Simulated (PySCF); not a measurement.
# BCl2 (SMILES Cl[B]Cl): UMP2/STO-6G

Aim: the vertical doublet–quartet gap of BCl2 at UMP2/STO-6G, from 2 runs. 

The calculation is run with PySCF 2.14.0.

14 further runs of the same task are left out: 2 that didn't finish, 12 set aside as unsound or not needed.

## Step 1: The structure to begin with

The species is BCl2 (3 atoms), meant as a doublet with charge 0. As SMILES, `Cl[B]Cl`. Geometry: relaxed at PBE0-D4/def2-TZVP.

Bond lengths: Cl1–B2 1.720 Å, B2–Cl3 1.720 Å. Angles: Cl1–B2–Cl3 125.4°.

## Step 2: A single-point energy at UMP2/STO-6G

job.py

```python
from pyscf import gto, scf, mp

mol = gto.M(
    atom='''
Cl       0.371500      -1.525600       0.030000
B       -0.463900      -0.050300      -0.256900
Cl       0.081500       1.511100       0.213700
''',
    verbose=3,
    basis='sto-6g',
    max_memory=1860,
    spin=1,
)

mf = scf.UHF(mol)
mf.conv_tol = 1e-10
mf.kernel()
if not mf.converged:
    mf = mf.newton().run(mf.mo_coeff, mf.mo_occ)

pt = mp.MP2(mf, frozen=11).run()
energy = pt.e_tot
print('Final energy', energy)
```

Started as:

```
$ OMP_NUM_THREADS=1 python job.py
```

Log:

```text
converged SCF energy = -940.594659305299  <S^2> = 0.75377545  2S+1 = 2.0037719
E(UMP2) = -940.63551547602  E_corr = -0.040856170720953
E(SCS-UMP2) = -940.635769055732  E_corr = -0.0411097504334127
Final energy -940.6355154760197
```

It took 1.1 s on 1 thread of AMD EPYC 7R43 (Zen 3), shared host; peak memory 0.11 GiB.

## Step 3: The quartet

run.py

```python
from pyscf import gto, scf, mp

mol = gto.M(
    atom='Cl 0.371500 -1.525600 0.030000; B -0.463900 -0.050300 -0.256900; Cl 0.081500 1.511100 0.213700',
    max_memory=1860,
    spin=3,
    verbose=4,
    basis='sto-6g',
)

myscf = scf.UHF(mol)
myscf.conv_tol = 1e-10
myscf.kernel()
if not myscf.converged:
    myscf = myscf.newton().run(myscf.mo_coeff, myscf.mo_occ)

pt = mp.MP2(myscf, frozen=11).run()
e_tot = pt.e_tot
print(f'total energy: {e_tot:.8f} hartree')
```

Started as:

```
$ OMP_NUM_THREADS=1 python run.py
```

Log:

```text
PySCF version 2.14.0

[INPUT] num. atoms = 3
[INPUT] num. electrons = 39
[INPUT] charge = 0
[INPUT] spin (= nelec alpha-beta = 2S) = 3
[INPUT] symmetry False subgroup None
[INPUT] Mole.unit = angstrom
[INPUT] Symbol           X                Y                Z      unit          X                Y                Z       unit  Magmom
[INPUT]  1 Cl     0.371500000000  -1.525600000000   0.030000000000 AA    0.702033255276  -2.882966175636   0.056691783737 Bohr   0.0
[INPUT]  2 B     -0.463900000000  -0.050300000000  -0.256900000000 AA   -0.876643949186  -0.095053224066  -0.485470641401 Bohr   0.0
[INPUT]  3 Cl     0.081500000000   1.511100000000   0.213700000000 AA    0.154012679152   2.855565146830   0.403834472820 Bohr   0.0

nuclear repulsion = 102.359078510122
number of shells = 13
number of NR pGTOs = 138
number of NR cGTOs = 23
basis = sto-6g
ecp = {}

[... 20 lines left out ...]
WARN: HOMO 0.148800544302264 >= LUMO -0.469972503962953
[... 58 lines left out ...]
converged SCF energy = -940.342906750219  <S^2> = 3.756124  2S+1 = 4.0030608
[... 1 line left out ...]
******** <class 'pyscf.mp.ump2.UMP2'> ********
nocc = (np.int64(10), np.int64(7)), nmo = (12, 12)
frozen orbitals 11
E(UMP2) = -940.373576750864  E_corr = -0.0306700006442959
E(SCS-UMP2) = -940.373404755767  E_corr = -0.0304980055471536
E_corr(same-spin) = -0.00727614833769395
E_corr(oppo-spin) = -0.0233938523066019
total energy: -940.37357675 hartree
```

Wall time 1.4 s (1 thread of AMD EPYC 7R43 (Zen 3), shared host); peak memory 0.1 GiB.

## Step 4: Outcome

At UMP2/STO-6G, 11 core orbitals frozen:

| quantity | value |
| --- | --- |
| doublet: total energy | -940.63552 Eh |
| doublet: dipole moment (Hartree–Fock density) | 1.13 D |
| doublet: HOMO energy (Hartree–Fock orbitals) (highest over α and β) | -8.82 eV |
| doublet: LUMO energy (Hartree–Fock orbitals) (lowest over α and β) | 4.58 eV |
| doublet: correlation energy (11 core orbitals frozen) | -40.9 mEh |
| doublet: ⟨S²⟩ of the reference determinant | 0.754 |
| quartet: total energy | -940.37358 Eh |
| quartet: dipole moment (Hartree–Fock density) | 0.67 D |
| quartet: HOMO energy (Hartree–Fock orbitals) (highest over α and β) | -5.40 eV |
| quartet: LUMO energy (Hartree–Fock orbitals) (lowest over α and β) | -3.13 eV |
| quartet: correlation energy (11 core orbitals frozen) | -30.7 mEh |
| quartet: ⟨S²⟩ of the reference determinant | 3.756 |
| vertical energy of the quartet above the doublet | 7.128 eV |

At this shape the quartet lies 7.13 eV (164 kcal/mol) above the doublet. In a minimal basis such a difference can be off by several eV, whatever the method. Mulliken charges (doublet) of the mean-field density run from -0.19 on Cl1 to +0.37 on B2.
